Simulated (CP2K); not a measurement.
# C3H5FN (SMILES C/N=[C]/CF): AM1

Aim: the energy difference between two shapes of C3H5FN at AM1, from 2 runs. 

Program for the calculation: CP2K 2026.2.

3 further runs of the same task are left out: 1 that didn't finish, 2 set aside as unsound or not needed.

### 1 The system as given

The species is C3H5FN (10 atoms), meant as a doublet with charge 0. SMILES: `C/N=[C]/CF`. The shape is that of a GFN2-xTB optimisation. This is one conformer, not always the lowest.

Bond lengths: C1–N2 1.426 Å, N2–C3 1.234 Å, C3–C4 1.469 Å, C4–F5 1.379 Å, C1–H6 1.092 Å, C1–H7 1.091 Å, C1–H8 1.092 Å, C4–H9 1.099 Å, C4–H10 1.098 Å. Some angles: C1–N2–C3 129.7°, N2–C3–C4 127.3°, C3–C4–F5 111.0°, N2–C1–H6 111.4°, N2–C1–H7 107.3°, N2–C1–H8 111.3°, C3–C4–H9 111.7°, C3–C4–H10 111.4°, F5–C4–H9 106.1°, F5–C4–H10 106.1°.

### 2 A single-point energy at AM1

calc.inp reads:

```
&GLOBAL
 PROJECT calc
 RUN_TYPE ENERGY
 PRINT_LEVEL MEDIUM
&END GLOBAL

&FORCE_EVAL
 METHOD Quickstep
 &DFT
  MULTIPLICITY 2
  SPIN_POLARIZED T
  &QS
   METHOD AM1
   EPS_DEFAULT 1.0E-10
   &SE
    &COULOMB
     CUTOFF [angstrom] 50
     RC_RANGE [angstrom] 0
    &END COULOMB
    &EXCHANGE
     CUTOFF [angstrom] 50
     RC_RANGE [angstrom] 0
    &END EXCHANGE
   &END SE
  &END QS
  &POISSON
   PERIODIC NONE
   POISSON_SOLVER ANALYTIC
  &END POISSON
  ! SCF settings
  &SCF
   SCF_GUESS ATOMIC
   EPS_SCF 1.0E-07
   MAX_SCF 80
   &DIAGONALIZATION
    ALGORITHM STANDARD
   &END DIAGONALIZATION
   &MIXING
    METHOD DIRECT_P_MIXING
    ALPHA 0.4
   &END MIXING
  &END SCF
  ! extra output
  &PRINT
   &MOMENTS
    PERIODIC F
    REFERENCE COM
    MAX_MOMENT 1
   &END MOMENTS
   &MO ON
    ENERGIES T
    OCCUPATION_NUMBERS T
    NDIGITS 6
    &EACH
     QS_SCF 0
    &END EACH
    ADD_LAST NUMERIC
   &END MO
   &HIRSHFELD OFF
   &END HIRSHFELD
  &END PRINT
 &END DFT
 &SUBSYS
  &CELL
   ABC 19.2 19.6 20.7
   PERIODIC NONE
  &END CELL
  &COORD
   UNIT bohr
   C      1.4480971    -1.2554584     3.0705971
   N      0.4906674    -0.9446552     0.5707729
   C     -0.4448226     0.9362081    -0.4419502
   C     -1.4013642     1.1483677    -3.0394355
   F     -2.3619687     3.5281187    -3.4907777
   H      3.0056661     0.0451834     3.4475974
   H      2.1359763    -3.1918230     3.2266885
   H     -0.0278924    -0.9508157     4.4810320
   H     -2.9576670    -0.1791271    -3.3946095
   H      0.1133080     0.8639828    -4.4299149
  &END COORD
  &TOPOLOGY
   &CENTER_COORDINATES
   &END CENTER_COORDINATES
  &END TOPOLOGY
 &END SUBSYS
&END FORCE_EVAL
```

The run is started by

```bash
$ OMP_NUM_THREADS=1 cp2k.psmp -i calc.inp > calc.out 2>&1
```

Output:

```text
CP2K| version string:                                       CP2K version 2026.2
 CP2K| Input file name                                                  calc.inp

 GLOBAL| Basis set file name                                           BASIS_SET
 GLOBAL| Potential file name                                           POTENTIAL
 GLOBAL| Coordinate file name                                      __STD_INPUT__
 GLOBAL| Method name                                                        CP2K
 GLOBAL| Project name                                                       calc
 GLOBAL| Run type                                                         ENERGY
 GLOBAL| FFT library                                                       FFTW3
 GLOBAL| Diagonalization library                                       ScaLAPACK
 GLOBAL| Global print level                                               MEDIUM
 GLOBAL| Total number of message passing processes                             1
 GLOBAL| Number of threads for this process                                    1
 GLOBAL| CPU model name                                                  UNKNOWN

 CELL| Volume [angstrom^3]:                                          7789.824000
 CELL| Vector a [angstrom]:      19.200     0.000     0.000   |a| =    19.200000
 CELL| Vector b [angstrom]:       0.000    19.600     0.000   |b| =    19.600000
 CELL| Vector c [angstrom]:       0.000     0.000    20.700   |c| =    20.700000
 CELL| Angle (b,c), alpha [degree]:                                    90.000000
 CELL| Angle (a,c), beta  [degree]:                                    90.000000
 CELL| Angle (a,b), gamma [degree]:                                    90.000000
 CELL| Numerically orthorhombic:                                             YES
 CELL| Periodicity                                                          NONE

 GENERATE|  Preliminary Number of Bonds generated:                             0
 GENERATE|  Achieved consistency in connectivity generation.

                                   2008 - 2015

 SEMIEMPIRICAL|                             Coulomb Integral cutoff/taper values
 SEMIEMPIRICAL| Cutoff [a.u.]                                             94.486
 SEMIEMPIRICAL| Taper  [a.u.]                                             94.486
 SEMIEMPIRICAL| Range  [a.u.]                                              0.000

 SEMIEMPIRICAL|                            Exchange Integral cutoff/taper values
 SEMIEMPIRICAL| Cutoff [a.u.]                                             94.486
 SEMIEMPIRICAL| Taper  [a.u.]                                             94.486
 SEMIEMPIRICAL| Range  [a.u.]                                              0.000

 ATOMIC KIND INFORMATION

  1. Atomic kind: C                                     Number of atoms:       3

     Orbital Basis Set                                             Carbon_STO-6G

       Number of orbital shell sets:                                           2
       Number of orbital shells:                                               2
       Number of primitive Cartesian functions:                               12
       Number of Cartesian basis functions:                                    4
       Number of spherical basis functions:                                    4
       Norm type:                                                              2

     AE Potential information for                                         Carbon
       Gaussian exponent of the core charge distribution:               3.373250
       Electronic configuration (s p d ...):                       2   2   0   0

  2. Atomic kind: N                                     Number of atoms:       1

     Orbital Basis Set                                           Nitrogen_STO-6G

       Number of orbital shell sets:                                           2
       Number of orbital shells:                                               2
       Number of primitive Cartesian functions:                               12
       Number of Cartesian basis functions:                                    4
       Number of spherical basis functions:                                    4
       Norm type:                                                              2

     AE Potential information for                                       Nitrogen
       Gaussian exponent of the core charge distribution:               3.555556
       Electronic configuration (s p d ...):                       2   3   0   0

  3. Atomic kind: F                                     Number of atoms:       1

     Orbital Basis Set                                           Fluorine_STO-6G

       Number of orbital shell sets:                                           2
       Number of orbital shells:                                               2
       Number of primitive Cartesian functions:                               12
       Number of Cartesian basis functions:                                    4
       Number of spherical basis functions:                                    4
       Norm type:                                                              2

     AE Potential information for                                       Fluorine
       Gaussian exponent of the core charge distribution:               3.858025
       Electronic configuration (s p d ...):                       2   5   0   0

  4. Atomic kind: H                                     Number of atoms:       5

     Orbital Basis Set                                           Hydrogen_STO-6G

       Number of orbital shell sets:                                           1
       Number of orbital shells:                                               1
       Number of primitive Cartesian functions:                                6
       Number of Cartesian basis functions:                                    1
       Number of spherical basis functions:                                    1
       Norm type:                                                              2

     AE Potential information for                                       Hydrogen
       Gaussian exponent of the core charge distribution:              12.500000
       Electronic configuration (s p d ...):                       1   0   0   0

 MOLECULE KIND INFORMATION

 All atoms are their own molecule, skipping detailed information

 TOTAL NUMBERS AND MAXIMUM NUMBERS

  Total number of            - Atomic kinds:                                   4
                             - Atoms:                                         10
                             - Shell sets:                                    15
                             - Shells:                                        15
                             - Primitive Cartesian functions:                 90
                             - Cartesian basis functions:                     25
                             - Spherical basis functions:                     25

  Maximum angular momentum of the orbital basis functions:                     1

 MODULE QUICKSTEP: ATOMIC COORDINATES IN ANGSTROM

   Atom Kind Element         X             Y             Z       Z(eff)     Mass
      1    1 C     6     10.353600      9.046660     11.961365   4.0000  12.0107
      2    2 N     7      9.846950      9.211130     10.638515   5.0000  14.0067
      3    1 C     6      9.351910     10.206440     10.102605   4.0000  12.0107
      4    1 C     6      8.845730     10.318710      8.728075   4.0000  12.0107
      5    3 F     9      8.337400     11.578020      8.489235   7.0000  18.9984
      6    4 H     1     11.177830      9.734930     12.160865   1.0000   1.0079
      7    4 H     1     10.717610      8.021980     12.043965   1.0000   1.0079
      8    4 H     1      9.572540      9.207870     12.707735   1.0000   1.0079
      9    4 H     1      8.022170      9.616230      8.540125   1.0000   1.0079
     10    4 H     1      9.647260     10.168220      7.992265   1.0000   1.0079

 SCF PARAMETERS         Density guess:                                    ATOMIC
                        --------------------------------------------------------
                        max_scf:                                              80
                        max_scf_history:                                       0
                        max_diis:                                              4
                        --------------------------------------------------------
                        eps_scf:                                        1.00E-07
                        eps_scf_history:                                0.00E+00
                        eps_diis:                                       1.00E-01
                        eps_eigval:                                     1.00E-05
                        --------------------------------------------------------
                        level_shift [a.u.]:                             0.000000
                        --------------------------------------------------------
                        Mixing method:                           DIRECT_P_MIXING
                        --------------------------------------------------------
                        No outer SCF

 PW_GRID| Information for grid number                                          1
 PW_GRID| Cutoff [a.u.]                                                      1.0
 PW_GRID| spherical cutoff:                                                   NO
 PW_GRID|   Bounds   1             -9       8                Points:          18
 PW_GRID|   Bounds   2             -9       8                Points:          18
 PW_GRID|   Bounds   3             -9       8                Points:          18
 PW_GRID| Volume element (a.u.^3)   9.014         Volume (a.u.^3)     52568.3387
 PW_GRID| Grid span                                                    FULLSPACE

 POISSON| Solver                                                        ANALYTIC
 POISSON| Periodicity                                                       NONE

 Extrapolation method: initial_guess

 Spin 1

 Number of electrons:                                                         15
 Number of occupied orbitals:                                                 15
 Number of molecular orbitals:                                                15

 Spin 2

 Number of electrons:                                                         14
 Number of occupied orbitals:                                                 14
 Number of molecular orbitals:                                                14

 Number of orbital functions:                                                 25
 Number of independent orbital functions:                                     25

 SCF WAVEFUNCTION OPTIMIZATION

  Step     Update method      Time    Convergence         Total energy    Change
  ------------------------------------------------------------------------------
     1 P_Mix/Diag. 0.40E+00    0.0     0.38865762       -34.4090037457 -3.44E+01
     2 P_Mix/Diag. 0.40E+00    0.0     0.23841610       -36.9258797779 -2.52E+00
     3 P_Mix/Diag. 0.40E+00    0.0     0.14531996       -38.7613899357 -1.84E+00
     4 P_Mix/Diag. 0.40E+00    0.0     0.08838934       -39.9859894588 -1.22E+00
     5 DIIS/Diag.  0.10E-01    0.0     0.09039743       -40.7676456168 -7.82E-01
     6 DIIS/Diag.  0.20E-02    0.0     0.00500415       -42.0162723205 -1.25E+00
     7 DIIS/Diag.  0.21E-02    0.0     0.01350744       -42.0161395421  1.33E-04
     8 DIIS/Diag.  0.66E-02    0.0     0.01758479       -42.0153781155  7.61E-04
     9 DIIS/Diag.  0.16E-01    0.0     0.03289233       -42.0128102792  2.57E-03
    10 DIIS/Diag.  0.10E-02    0.0     0.00383751       -42.0165022084 -3.69E-03
    11 DIIS/Diag.  0.78E-03    0.0     0.00665437       -42.0165225454 -2.03E-05
    12 DIIS/Diag.  0.40E-03    0.0     0.00405215       -42.0165439629 -2.14E-05
    13 DIIS/Diag.  0.14E-03    0.0     0.00112776       -42.0165499744 -6.01E-06
    14 DIIS/Diag.  0.33E-04    0.0     0.00018428       -42.0165505384 -5.64E-07
    15 DIIS/Diag.  0.13E-04    0.0     0.00010375       -42.0165505678 -2.94E-08
    16 DIIS/Diag.  0.28E-05    0.0     0.00001974       -42.0165505757 -7.94E-09
    17 DIIS/Diag.  0.18E-05    0.0     0.00000376       -42.0165505761 -3.31E-10
    18 DIIS/Diag.  0.16E-05    0.0     0.00000963       -42.0165505761 -6.73E-11
    19 DIIS/Diag.  0.10E-05    0.0     0.00000482       -42.0165505762 -9.03E-11
    20 DIIS/Diag.  0.73E-06    0.0     0.00000441       -42.0165505762 -2.50E-11
    21 DIIS/Diag.  0.45E-06    0.0     0.00000073       -42.0165505762 -1.45E-11
    22 DIIS/Diag.  0.40E-06    0.0     0.00000437       -42.0165505762 -1.25E-12
    23 DIIS/Diag.  0.11E-06    0.0     0.00000080       -42.0165505763 -6.13E-12
    24 DIIS/Diag.  0.71E-07    0.0     0.00000248       -42.0165505763 -4.97E-13
    25 DIIS/Diag.  0.21E-06    0.0     0.00000073       -42.0165505763  1.48E-12
    26 DIIS/Diag.  0.16E-06    0.0     0.00000073       -42.0165505763 -8.10E-13
    27 DIIS/Diag.  0.11E-06    0.0     0.00000006       -42.0165505763 -5.12E-13

  *** SCF run converged in    27 steps ***

  Core-core repulsion energy [eV]:                           2058.39412765402221
  Core Hamiltonian energy [eV]:                             -1839.12281502983683
  Two-electron integral energy [eV]:                        -2725.19959736615647
  Electronic energy [eV]:                                   -3201.72261371291506

  Total energy [eV]:                                        -1143.32848605889308

  Atomic reference energy [eV]:                              1143.37538971437243
  Heat of formation [kcal/mol]:                                 1.08162407637366

 MO| ALPHA EIGENVALUES AND OCCUPATION NUMBERS
 MO|
 MO|  Index      Eigenvalue [a.u.]        Eigenvalue [eV]             Occupation
 MO|      1              -1.803110             -49.065109               1.000000
 MO|      2              -1.398377             -38.051786               1.000000
 MO|      3              -1.155484             -31.442314               1.000000
 MO|      4              -0.995564             -27.090682               1.000000
 MO|      5              -0.751973             -20.462221               1.000000
 MO|      6              -0.639483             -17.401213               1.000000
 MO|      7              -0.637930             -17.358947               1.000000
 MO|      8              -0.618321             -16.825380               1.000000
 MO|      9              -0.566992             -15.428644               1.000000
 MO|     10              -0.560727             -15.258159               1.000000
 MO|     11              -0.508550             -13.838354               1.000000
 MO|     12              -0.471006             -12.816733               1.000000
 MO|     13              -0.462238             -12.578147               1.000000
 MO|     14              -0.416236             -11.326370               1.000000
 MO|     15              -0.331932              -9.032316               1.000000
 MO| Sum:                                                              15.000000
 MO| E(Fermi):           -0.331932 a.u.         -9.032316 eV

 MO| BETA EIGENVALUES AND OCCUPATION NUMBERS
 MO|
 MO|  Index      Eigenvalue [a.u.]        Eigenvalue [eV]             Occupation
 MO|      1              -1.802026             -49.035619               1.000000
 MO|      2              -1.384646             -37.678142               1.000000
 MO|      3              -1.144944             -31.155522               1.000000
 MO|      4              -0.992520             -27.007841               1.000000
 MO|      5              -0.727207             -19.788318               1.000000
 MO|      6              -0.637124             -17.337025               1.000000
 MO|      7              -0.630930             -17.168465               1.000000
 MO|      8              -0.604557             -16.450832               1.000000
 MO|      9              -0.566390             -15.412269               1.000000
 MO|     10              -0.543541             -14.790513               1.000000
 MO|     11              -0.482991             -13.142842               1.000000
 MO|     12              -0.467628             -12.724818               1.000000
 MO|     13              -0.430504             -11.714615               1.000000
 MO|     14              -0.412334             -11.220176               1.000000
 MO| Sum:                                                              14.000000
 MO| E(Fermi):           -0.412334 a.u.        -11.220176 eV

 POPULATION ANALYSIS

 # Atom  Element  Kind  Atomic population (alpha,beta)   Net charge  Spin moment
      1     C        1           2.069477     2.017426    -0.086903     0.052051
      3     C        1           2.425001     1.671036    -0.096037     0.753965
      4     C        1           1.980986     1.945852     0.073161     0.035134
      2     N        2           2.664074     2.533693    -0.197767     0.130381
      5     F        3           3.583808     3.581093    -0.164901     0.002715
      6     H        4           0.457350     0.456942     0.085708     0.000409
      7     H        4           0.451593     0.453583     0.094824    -0.001991
      8     H        4           0.456881     0.457012     0.086108    -0.000131
      9     H        4           0.455752     0.441225     0.103023     0.014527
     10     H        4           0.455078     0.442138     0.102784     0.012940
 # Total charge and spin        15.000000    14.000000    -0.000000

 SE_DIPOLE| Dipole type                                             non-periodic
 SE_DIPOLE| Moment [a.u.]          -0.28227135       0.58056539      -0.24670982
 SE_DIPOLE| Moment [Debye]         -0.71746215       1.47564989      -0.62707375
 SE_DIPOLE| Derivative [a.u.]       0.00000000       0.00000000       0.00000000

 ENERGY| Total FORCE_EVAL ( QS ) energy [hartree]            -42.016550576255241

 MEMORY| Estimated peak process memory [MiB]                                 138

 -------------------------------------------------------------------------------
 ----                             MULTIGRID INFO                            ----
 -------------------------------------------------------------------------------
 total grid count     :          1806              cutoff [a.u.]            1.00

 -------------------------------------------------------------------------------
 -                                                                             -
 -                                T I M I N G                                  -
 -                                                                             -
 -------------------------------------------------------------------------------
 SUBROUTINE                       CALLS  ASD         SELF TIME        TOTAL TIME
                                MAXIMUM       AVERAGE  MAXIMUM  AVERAGE  MAXIMUM
 CP2K                                 1  1.0    0.003    0.003    0.073    0.073
 qs_energies                          1  2.0    0.000    0.000    0.065    0.065
 scf_env_do_scf                       1  3.0    0.000    0.000    0.064    0.064
 scf_env_do_scf_inner_loop           27  4.0    0.001    0.001    0.064    0.064
 qs_scf_new_mos                      27  5.0    0.000    0.000    0.044    0.044
 calculate_dm_sparse                 54  6.0    0.000    0.000    0.024    0.024
 cp_dbcsr_plus_fm_fm_t               54  7.0    0.000    0.000    0.024    0.024
 dbcsr_multiply_generic              54  8.0    0.001    0.001    0.019    0.019
 qs_ks_update_qs_env                 27  5.0    0.000    0.000    0.015    0.015
 rebuild_ks_matrix                   27  6.0    0.000    0.000    0.014    0.014
 build_se_fock_matrix                27  7.0    0.000    0.000    0.014    0.014
 build_fock_matrix_coulomb           27  8.0    0.003    0.003    0.011    0.011
 make_m2s                           108  9.0    0.001    0.001    0.007    0.007
 qs_diis_b_step                      26  6.0    0.001    0.001    0.007    0.007
 copy_dbcsr_to_fm                    54  6.0    0.000    0.000    0.007    0.007
 -------------------------------------------------------------------------------

 -------------------------------------------------------------------------------
```

Wall time 0.32 s (1 thread of Arm Neoverse V1, shared host).

[end of part 1 of 2]
